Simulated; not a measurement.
## Molecular dynamics of CH$_{5}$B

Input file:

```yaml
crystal:
  periodic: [false, false, false]
  atoms:
    - { symbol: B, position_ang: [-0.017029, 0.02076, -0.012882] }
    - { symbol: H, position_ang: [0.004207, 0.24252, 1.186546] }
    - { symbol: H, position_ang: [1.024159, -0.318927, -0.550477] }
    - { symbol: C, position_ang: [-1.351567, 0.073521, -0.810329] }
    - { symbol: H, position_ang: [-1.742862, -0.96983, -0.675752] }
    - { symbol: H, position_ang: [-2.135871, 0.735564, -0.393295] }
    - { symbol: H, position_ang: [-1.255636, 0.216391, -1.904511] }
basis:
  gaussian: { orbitals: def2-SVP }
hamiltonian:
  xc: pbe
  dispersion: d4
md:
  timestep: 1.0
  n_steps: 150
  ensemble: nvt_langevin
  temperature: 1000.0
  initial_velocities: maxwell_boltzmann
  seed: 97992
  friction: 0.005
```

Launched with:

```bash
$ dft run input.yaml --threads 1 --pin off --max-ram 2048MiB --backend cpu --events-out ev --progress --plain --runs-dir out
```

It starts from a relaxed structure.

Output, in part (step lines, the closing report, with atoms numbered from 0):

```
md step     0: t =     0.00 fs  T =   857.1 K  F+E_penalty+E_count = -1789.81025283 eV  E_kin = 0.775560 eV  (22 SCF iters)
[... lines left out ...]
Total energy: -1789.11971886 eV, -65.7489369594 hartree
Atom 0 at     0.570917    -0.934446     0.019782 Å, force    -0.396830     0.343133     1.503358 eV/Å
Atom 1 at     1.728304    -1.013579    -0.497151 Å, force    -1.171988     0.153861     0.210930 eV/Å
Atom 2 at     0.357491    -1.249970     1.225788 Å, force     0.783986    -0.136818    -0.684266 eV/Å
Atom 3 at    -0.804058    -0.579131    -0.627588 Å, force     3.665038     3.237423    -2.564170 eV/Å
Atom 4 at    -1.706388    -0.545320    -0.150441 Å, force    -2.751141    -0.334936     1.950541 eV/Å
Atom 5 at    -0.847116     0.251410    -1.456937 Å, force     0.357969    -0.822281     1.225711 eV/Å
Atom 6 at    -0.668492    -1.360959    -1.320205 Å, force    -0.487034    -2.440382    -1.642105 eV/Å
Dipole moment:    -0.148838     0.005225    -0.173944 e Å
```

The steps, from the saved trajectory:

```
time (fs)  T (K)  potential energy less start (eV)
        0    857                             0.000
        5    507                             0.349
       10    624                             0.236
       15    605                             0.176
       20    448                             0.405
       25    588                             0.413
       30    417                             0.467
       35    540                             0.380
       40    342                             0.611
       45    539                             0.413
       50    802                             0.274
       55    648                             0.450
       60    932                             0.226
       65   1017                             0.353
       70    715                             0.674
       75    672                             0.793
       80    871                             0.779
       85    480                             0.968
       90   1006                             0.557
       95    968                             0.479
      100   1096                             0.351
      105    834                             0.538
      110    881                             0.554
      115    995                             0.492
      120    451                             0.902
      125    814                             0.528
      130    745                             0.630
      135    673                             0.549
      140    816                             0.478
      145    578                             0.824
      150    722                             0.691
```

All steps were run. The mean temperature of the second half is 16 % below the set value. A run of 0.15 ps of so small a system gives no equilibrium averages.

The same pairs are bonded in the first frame and the last. Pairs count as bonded within 1.25 times the sum of covalent radii (0.12 Å more for H–H).

Last frame:

```xyz
7
Properties=species:S:1:pos:R:3
B 0.571 -0.934 0.020
H 1.728 -1.014 -0.497
H 0.357 -1.250 1.226
C -0.804 -0.579 -0.628
H -1.706 -0.545 -0.150
H -0.847 0.251 -1.457
H -0.668 -1.361 -1.320
```

Run time: 110 s on 1 thread of Arm Neoverse V2, on a shared host, peak memory 0.089 GiB.
